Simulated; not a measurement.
The pair A = H2O (SMILES O) (first 3 atoms), B = CH4O (SMILES CO); geometry from B3LYP-D3(BJ)/def2-TZVP.
(charge 0, multiplicity 1):
```xyz
9

O      0.14488    -0.00836    -0.15267
H     -0.32317    -0.70631    -0.62398
H     -0.14575     0.81884    -0.55223
C      0.64971    -0.25063     3.43851
O     -0.51654    -0.06248     2.66025
H      1.15171    -1.20006     3.21446
H      0.34596    -0.26628     4.48564
H      1.37517     0.56155     3.30555
H     -0.26326    -0.04801     1.72473
```

Cores are frozen in the correlated methods. MP2 and its Hartree–Fock in aug-cc-pVQZ are density fitted.

Programs: an electronic-structure code. Values without a source in brackets are computed.

Total energies (hartree), monomers frozen at their geometry in the pair:

```tsv
structure	B3LYP/def2-TZVPPD	MP2/aug-cc-pVDZ	MP2/aug-cc-pVQZ
AB	-192.2568510	-191.6910617	-191.9228039
A in the pair's basis	-76.4694639	-76.2619001	-76.3520081
B in the pair's basis	-115.7803734	-115.4220203	-115.5628400
A	-76.4694277	-76.2608172	-76.3517233
B	-115.7803441	-115.4215570	-115.5627114
```

Question: Work out the interaction energy without and with the counterpoise correction, and the superposition error, for each level.

Answer: 
E(AB) − E(A) − E(B), times 627.509 kcal/mol, with the monomers in their own basis and then in the pair's basis:
- B3LYP/def2-TZVPPD: -4.44 uncorrected, -4.40 corrected; the monomers gain 0.04 kcal/mol from borrowed functions
- MP2/aug-cc-pVDZ: -5.45 uncorrected, -4.48 corrected; the monomers gain 0.97 kcal/mol from borrowed functions
- MP2/aug-cc-pVQZ: -5.25 uncorrected, -4.99 corrected; the monomers gain 0.26 kcal/mol from borrowed functions
